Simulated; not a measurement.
Molecule: C4H5, net charge 0, doublet state. SMILES: [CH]1C=CC1
Structure (B3LYP-D3(BJ)/def2-TZVP minimum search):
```
C
H 1 1.0930
H 1 1.0930 2 108.95
C 1 1.5309 2 115.73 3 132.45
H 4 1.0791 1 133.51 2 -64.61
C 4 1.3938 5 135.05 1 -180.00
H 6 1.0818 4 133.11 5 0.00
C 6 1.3938 7 133.11 4 180.00
H 8 1.0791 6 135.05 7 0.00
```
Charge 0, spin multiplicity 2.

Wanted: enthalpy of formation at 298 K, in kcal/mol. Set-up: spin-orbit terms left out; open shells spin-unrestricted; non-relativistic; LANL2DZ all-electron up to Ne; 6-31G* and kin with 6d, 5d where marked; 6-311+G** with 5d; no dispersion term unless named. Ab initio and DFT rows: single points at B3LYP-D3(BJ) geometries, with unscaled harmonic terms from B3LYP/6-31G* at its own minima, enthalpies of formation by atomisation with measured atoms.

```tsv
level	program	enthalpy of formation at 298 K (kcal/mol)
B3LYP/STO-3G	unnamed code	-68.4
B3LYP/3-21G	unnamed code	100.6
B3LYP/LANL2DZ	unnamed code	112.3
B3LYP/6-31G	unnamed code	100.8
B3LYP/6-31G*	unnamed code	81.2
B3LYP/6-31+G*	unnamed code	89.1
B3LYP/6-31G**	unnamed code	76.2
B3LYP/def2-SVP	unnamed code	72.8
B3LYP/cc-pVDZ	unnamed code	93.4
B3LYP/6-311+G**	unnamed code	87.1
B3LYP/def2-TZVPD	unnamed code	82.1
```

No value to compare with is used here. The 10 habitual levels span -68.4 (B3LYP/STO-3G) to 112.3 kcal/mol (B3LYP/LANL2DZ); B3LYP/def2-TZVPD gives 82.1.

The sets are all those run for this method; runs whose electronic state is in doubt are left out.
